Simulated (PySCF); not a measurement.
Gas-phase reaction: 3 (CH3)2SiF2 + 2 C3H8 → SiH2F2 + 2 vinylsilane + 4 C2H5F

Computed with PySCF and rigid-rotor harmonic-oscillator thermochemistry at 1 bar. † marks an energy on the PBE0/def2-TZVP geometry and frequencies; other levels use their own. MP2 freezes the core. 6-31G* has spherical d functions here. All species are closed-shell singlets. B3LYP is the form with VWN-RPA correlation. MP2 isn't extrapolated to the basis-set limit; its ΔH°(298 K) is 1248.5 kJ in def2-SVP and 1345.9 kJ in def2-TZVPP. The harmonic model lacks anharmonicity and excited electronic states, which grow with temperature; levels with a mode under 35 cm⁻¹ are left out. Internal rotation in (CH3)2SiF2, C3H8, vinylsilane, C2H5F is treated as a harmonic vibration of one conformer, which makes the entropy rough.

ΔH° and ΔS° at 298 K: B3LYP/6-31G* 1230 kJ, 339 J/K; BLYP/def2-TZVP† 1162 kJ, 339 J/K; MP2/def2-SVP† 1248 kJ, 339 J/K; PBE/def2-SVP 1175 kJ, 332 J/K.

Question: With the heat capacities included, give log10 K (1 bar) at 500, 1200, 1400, 1600, 1800 K from B3LYP/6-31G*, BLYP/def2-TZVP†, MP2/def2-SVP†, PBE/def2-SVP.

Answer: 
```json
[
 {"T (K)": "500", "B3LYP/6-31G*": "-111.0", "BLYP/def2-TZVP†": "-103.9", "MP2/def2-SVP†": "-113.0", "PBE/def2-SVP": "-105.6"},
 {"T (K)": "1200", "B3LYP/6-31G*": "-36.8", "BLYP/def2-TZVP†": "-34.0", "MP2/def2-SVP†": "-37.7", "PBE/def2-SVP": "-34.9"},
 {"T (K)": "1400", "B3LYP/6-31G*": "-29.3", "BLYP/def2-TZVP†": "-26.9", "MP2/def2-SVP†": "-30.1", "PBE/def2-SVP": "-27.7"},
 {"T (K)": "1600", "B3LYP/6-31G*": "-23.7", "BLYP/def2-TZVP†": "-21.6", "MP2/def2-SVP†": "-24.5", "PBE/def2-SVP": "-22.4"},
 {"T (K)": "1800", "B3LYP/6-31G*": "-19.4", "BLYP/def2-TZVP†": "-17.5", "MP2/def2-SVP†": "-20.1", "PBE/def2-SVP": "-18.3"}
]
```
